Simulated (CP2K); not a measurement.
# H2S2 (SMILES SS): BLYP-D3(BJ)/DZVP-MOLOPT-SR-GTH (core potential)

Aim: the energy change on altering one bond length of H2S2 at BLYP-D3(BJ)/DZVP-MOLOPT-SR-GTH (core potential), from 2 runs. 

The results are computed with CP2K 2026.2.

1 further run of the same task is left out (set aside as unsound or not needed).

## Step 1: Starting point

The species is H2S2 (4 atoms), meant as a singlet with charge 0. SMILES: `SS`. The coordinates come from a PBE0-D4/def2-TZVP relaxation.

Bond lengths: S1–S2 2.046 Å, S1–H3 1.347 Å, S2–H4 1.347 Å. Angles: S1–S2–H4 98.6°, S2–S1–H3 98.6°.

## Step 2: A single-point energy at BLYP-D3(BJ)/DZVP-MOLOPT-SR-GTH (core potential)

The input, mol.inp:

```
&GLOBAL
  PROJECT_NAME mol
  RUN_TYPE ENERGY
  PRINT_LEVEL MEDIUM
&END GLOBAL
&FORCE_EVAL
  METHOD QUICKSTEP
  &DFT
    BASIS_SET_FILE_NAME BASIS_MOLOPT
    POTENTIAL_FILE_NAME GTH_POTENTIALS
    &QS
      METHOD GPW
      EPS_DEFAULT 1.0E-10
    &END QS
    &MGRID
      CUTOFF 400
      REL_CUTOFF 50
      NGRIDS 4
    &END MGRID
    &POISSON
      PERIODIC NONE
      POISSON_SOLVER MULTIPOLE
    &END POISSON
    &SCF
      SCF_GUESS ATOMIC
      EPS_SCF 1.0E-06
      MAX_SCF 40
      &OT
        MINIMIZER DIIS
        PRECONDITIONER FULL_SINGLE_INVERSE
      &END OT
      &OUTER_SCF
        EPS_SCF 1.0E-06
        MAX_SCF 10
      &END OUTER_SCF
    &END SCF
    &XC
      &XC_FUNCTIONAL BLYP
      &END XC_FUNCTIONAL
      &VDW_POTENTIAL
        POTENTIAL_TYPE PAIR_POTENTIAL
        &PAIR_POTENTIAL
          TYPE DFTD3(BJ)
          PARAMETER_FILE_NAME dftd3.dat
          REFERENCE_FUNCTIONAL BLYP
          R_CUTOFF 15
        &END PAIR_POTENTIAL
      &END VDW_POTENTIAL
    &END XC
    &PRINT
      &MOMENTS
        PERIODIC F
        REFERENCE COM
        MAX_MOMENT 1
      &END MOMENTS
      &MO_CUBES
        NLUMO 1
        NHOMO -1
        WRITE_CUBE F
      &END MO_CUBES
      &HIRSHFELD OFF
      &END HIRSHFELD
    &END PRINT
  &END DFT
  &SUBSYS
    &CELL
      ABC 8.4 9.5 8.9
      PERIODIC NONE
    &END CELL
    &COORD
      UNIT bohr
      S      1.4824524    -1.4913908     0.3149984
      S      0.1137993     2.1194412     0.1272920
      H     -0.4259821    -2.5560247     1.6192685
      H     -1.1702885     1.9279931    -2.0615967
    &END COORD
    &TOPOLOGY
      &CENTER_COORDINATES
      &END CENTER_COORDINATES
    &END TOPOLOGY
    &KIND S
      BASIS_SET DZVP-MOLOPT-SR-GTH-q6
      POTENTIAL GTH-BLYP-q6
    &END KIND
    &KIND H
      BASIS_SET DZVP-MOLOPT-SR-GTH-q1
      POTENTIAL GTH-BLYP-q1
    &END KIND
  &END SUBSYS
&END FORCE_EVAL
```

Launch:

```console
$ OMP_NUM_THREADS=1 cp2k.psmp -i mol.inp > mol.out 2>&1
```

The log of the run:

```text
CP2K| version string:                                       CP2K version 2026.2
[...]
 GLOBAL| Method name                                                        CP2K
[...]
 GLOBAL| Run type                                                         ENERGY
[...]
 DFT| Spin restricted Kohn-Sham (RKS) calculation                            RKS
 DFT| Multiplicity                                                             1
[...]
 DFT| Charge                                                                   0
[...]
 FUNCTIONAL| BECKE88:
 FUNCTIONAL| LYP:
[...]
 QS| Method:                                                                 GPW
[...]
 QS| Density cutoff [a.u.]:                                                200.0
[...]
 QS| Relative density cutoff [a.u.]:                                        25.0
[...]
                             - Atoms:                                          4
[...]
                             - Spherical basis functions:                     36
[...]
 Number of electrons:                                                         14
[...]
     1 OT DIIS     0.80E-01    0.5     0.24382259       -20.6038449602 -2.06E+01
[...]
    22 OT DIIS     0.80E-01    0.5     0.00000096       -21.5011710869 -5.74E-11
  *** SCF run converged in    22 steps ***
[...]
  Overlap energy of the core charge distribution:               0.00000021197634
  Self energy of the core charge distribution:                -51.18005507897505
  Core Hamiltonian energy:                                     11.92912939231221
  Hartree energy:                                              22.88516834987621
  Exchange-correlation energy:                                 -5.12938858763588
  Dispersion energy:                                           -0.00602537447044
  Total energy:                                               -21.50117108691662
[...]
                     Mulliken Population Analysis
 #  Atom  Element  Kind  Atomic population                           Net charge
       1     S        1          6.039503                             -0.039503
       2     S        1          6.039949                             -0.039949
       3     H        2          0.960383                              0.039617
       4     H        2          0.960165                              0.039835
 # Total charge                             14.000000                 -0.000000
[...]
  Dipole moment [Debye]
    X= -0.9698392E+00 Y= -0.3839110E+00 Z= -0.2698554E+00  Total=      1.0774032
[...]
 HOMO - LUMO gap [eV] :    4.353320
 ENERGY| Total FORCE_EVAL ( QS ) energy [hartree]            -21.501171086916617
[...]
```

It took 12 s on 1 thread of Arm Neoverse V2, shared host; peak memory 0.64 GiB.

## Step 3: The distorted shape

The input, gas.inp:

```
&global
  project gas
  run_type ENERGY
  print_level MEDIUM
&end global

&force_eval
  method Quickstep
  &dft
    basis_set_file_name BASIS_MOLOPT
    potential_file_name GTH_POTENTIALS
    &qs
      method GPW
      eps_default 1.0E-10
    &end qs
    &mgrid
      cutoff 400
      rel_cutoff 50
      ngrids 4
    &end mgrid
    &poisson
      periodic NONE
      poisson_solver MULTIPOLE
    &end poisson
    &scf
      scf_guess ATOMIC
      eps_scf 1.0E-06
      max_scf 40
      &ot
        minimizer CG
        preconditioner FULL_ALL
      &end ot
      &outer_scf
        eps_scf 1.0E-06
        max_scf 5
      &end outer_scf
    &end scf
    &xc
      &xc_functional BLYP
      &end xc_functional
      &vdw_potential
        potential_type PAIR_POTENTIAL
        &pair_potential
          type DFTD3(BJ)
          parameter_file_name dftd3.dat
          reference_functional BLYP
          r_cutoff 15
        &end pair_potential
      &end vdw_potential
    &end xc
    &print
      &moments
        periodic F
        reference COM
        max_moment 1
      &end moments
      &mo_cubes
        nlumo 1
        nhomo -1
        write_cube F
      &end mo_cubes
      &hirshfeld OFF
      &end hirshfeld
    &end print
  &end dft
  &subsys
    &cell
      abc 8.9 9.5 9.9
      periodic NONE
    &end cell
    &coord
      S      5.423686     4.076305     5.697044
      S      4.699426     5.987075     5.597714
      H      4.413786     3.512925     6.387234
      H      3.476314     5.804718     3.512766
    &end coord
    &kind S
      basis_set DZVP-MOLOPT-SR-GTH-q6
      potential GTH-BLYP-q6
    &end kind
    &kind H
      basis_set DZVP-MOLOPT-SR-GTH-q1
      potential GTH-BLYP-q1
    &end kind
  &end subsys
&end force_eval
```

Launch:

```console
$ OMP_NUM_THREADS=1 cp2k.psmp -i gas.inp -o gas.out
```

The log of the run:

```text
CP2K| version string:                                       CP2K version 2026.2
[...]
 GLOBAL| Method name                                                        CP2K
[...]
 GLOBAL| Run type                                                         ENERGY
[...]
 DFT| Spin restricted Kohn-Sham (RKS) calculation                            RKS
 DFT| Multiplicity                                                             1
[...]
 DFT| Charge                                                                   0
[...]
 FUNCTIONAL| BECKE88:
 FUNCTIONAL| LYP:
[...]
 QS| Method:                                                                 GPW
[...]
 QS| Density cutoff [a.u.]:                                                200.0
[...]
 QS| Relative density cutoff [a.u.]:                                        25.0
[...]
                             - Atoms:                                          4
[...]
                             - Spherical basis functions:                     36
[...]
 Number of electrons:                                                         14
[...]
     1 OT CG       0.15E+00    0.5     0.36178401       -20.2097411398 -2.02E+01
[...]
    31 OT CG       0.87E-01    0.5     0.00000054       -21.3761795499 -1.19E-11
  *** SCF run converged in    31 steps ***
[...]
  Overlap energy of the core charge distribution:               0.00000010635110
  Self energy of the core charge distribution:                -51.18005507897505
  Core Hamiltonian energy:                                     11.77887279132330
  Hartree energy:                                              23.04888984257051
  Exchange-correlation energy:                                 -5.01757382131593
  Dispersion energy:                                           -0.00631338984899
  Total energy:                                               -21.37617954989506
[...]
                     Mulliken Population Analysis
 #  Atom  Element  Kind  Atomic population                           Net charge
       1     S        1          5.985400                              0.014600
       2     S        1          6.209247                             -0.209247
       3     H        2          0.957570                              0.042430
       4     H        2          0.847783                              0.152217
 # Total charge                             14.000000                  0.000000
[...]
  Dipole moment [Debye]
    X= -0.1017923E+01 Y= -0.9209764E+00 Z= -0.6111261E+00  Total=      1.5026110
[...]
 HOMO - LUMO gap [eV] :    1.973215
 ENERGY| Total FORCE_EVAL ( QS ) energy [hartree]            -21.376179549895060
[...]
```

Run time: 27 s. Hardware: 1 thread of Arm Neoverse V2, shared host; peak memory 0.69 GiB.

## Step 4: Results

At BLYP-D3(BJ)/DZVP-MOLOPT-SR-GTH (core potential):

```
                                                         quantity          value
                                        first shape: total energy   -21.50117 Eh
                                       first shape: dipole moment         1.08 D
                                         first shape: HOMO energy       -5.77 eV
                                         first shape: LUMO energy       -1.41 eV
                                       first shape: HOMO–LUMO gap        4.35 eV
                                   first shape: dispersion energy  -15.82 kJ/mol
                                    distorted shape: total energy   -21.37618 Eh
                                   distorted shape: dipole moment         1.50 D
                                     distorted shape: HOMO energy       -5.41 eV
                                     distorted shape: LUMO energy       -3.44 eV
                                   distorted shape: HOMO–LUMO gap        1.97 eV
                               distorted shape: dispersion energy  -16.58 kJ/mol
energy change with the S2–H4 bond stretched from 1.347 to 2.424 Å       3.401 eV
```

In words: One bond (distorted shape) is far stretched, which a spin-restricted single reference describes badly; a broken-symmetry solution may lie lower. With the S2–H4 bond stretched from 1.347 to 2.424 Å the energy rises by 3.40 eV (328 kJ/mol). The first shape isn't relaxed at this level, so the change isn't measured from a minimum. A restricted reference can't describe the breaking bond well at this length.
